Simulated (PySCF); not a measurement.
**HS− (hydrosulfide): SVWN5/SBKJC (core potential)**

Aim: the energy change on altering one bond length of HS− (hydrosulfide) at SVWN5/SBKJC (core potential), from 2 runs. The job is set up through a Python script.

The results are computed with PySCF 2.14.0.

13 further runs of the same task are left out: 3 that didn't finish, 10 set aside as unsound or not needed.

## 1. The system as given

HS−: 2 atoms, total charge -1, spin state singlet. SMILES: `[SH-]`. Geometry: relaxed at PBE0-D4/def2-TZVPD.

Bond lengths: S1–H2 1.346 Å.

## 2. The energy at SVWN5/SBKJC (core potential)

input.xyz reads:

```xyz
2
HS
S      0.574700    -0.187900     0.295500
H     -0.574700     0.187900    -0.295500
```

calc.py reads:

```python
from pyscf import gto, dft

mol = gto.M(
    atom='input.xyz',
    verbose=3,
    basis='sbkjc',
    charge=-1,
    spin=0,
    max_memory=1860,
    ecp={'S': 'sbkjc'},
)

calc0 = dft.RKS(mol)
calc0.xc = 'svwn'
calc0.grids.level = 5
calc0.conv_tol = 1e-10
calc0.kernel()
if not calc0.converged:
    calc0 = calc0.newton().run(calc0.mo_coeff, calc0.mo_occ)

e_tot = calc0.e_tot
print('E(%s) = %.9f' % ('SVWN5', e_tot))
```

Started as:

```bash
$ OMP_NUM_THREADS=1 python calc.py
```

What it wrote:

```text
converged SCF energy = -10.6891733508985
E(SVWN5) = -10.689173351
```

Wall time 0.97 s (1 thread of Arm Neoverse V1, shared host); peak memory 0.12 GiB.

## 3. The distorted shape at the same level

input.py reads:

```python
from pyscf import gto, dft

system = gto.Mole()
system.atom = '''
S      0.804614    -0.263071     0.413717
H     -0.574700     0.187900    -0.295500
'''
system.verbose = 3
system.basis = 'sbkjc'
system.max_memory = 1860
system.charge = -1
system.ecp = {'S': 'sbkjc'}
system.build()

myscf = dft.RKS(system)
myscf.xc = 'svwn'
myscf.conv_tol = 1e-10
myscf.grids.level = 5
myscf.kernel()
if not myscf.converged:
    myscf = myscf.newton().run(myscf.mo_coeff, myscf.mo_occ)

e_tot = myscf.e_tot
print('E(%s) = %.9f' % ('SVWN5', e_tot))
```

Started as:

```bash
$ OMP_NUM_THREADS=1 python input.py
```

What it wrote:

```text
converged SCF energy = -10.6819201537714
E(SVWN5) = -10.681920154
```

Run time: 1 s. Hardware: 1 thread of Arm Neoverse V1, shared host; peak memory 0.12 GiB.

## 4. Outcome

At SVWN5/SBKJC (core potential):

```
                                                              quantity         value
                                             first shape: total energy  -10.68917 Eh
                                              first shape: HOMO energy       1.81 eV
                                              first shape: LUMO energy       8.17 eV
    first shape: HOMO–LUMO gap (to an unbound level, set by the basis)       6.36 eV
                                         distorted shape: total energy  -10.68192 Eh
                                          distorted shape: HOMO energy       1.74 eV
                                          distorted shape: LUMO energy       5.83 eV
distorted shape: HOMO–LUMO gap (to an unbound level, set by the basis)       4.09 eV
     energy change with the S1–H2 bond stretched from 1.346 to 1.615 Å      0.197 eV
```

In words: With the S1–H2 bond stretched from 1.346 to 1.615 Å the energy rises by 0.20 eV (19.0 kJ/mol). The first shape isn't relaxed at this level, so the change isn't measured from a minimum. The HOMO (first shape) lies at positive energy, 1.81 eV, as semi-local functionals often give for anions; only total energies tell whether the electron is bound. The HOMO (distorted shape) lies at positive energy, 1.74 eV, as semi-local functionals often give for anions; only total energies tell whether the electron is bound.
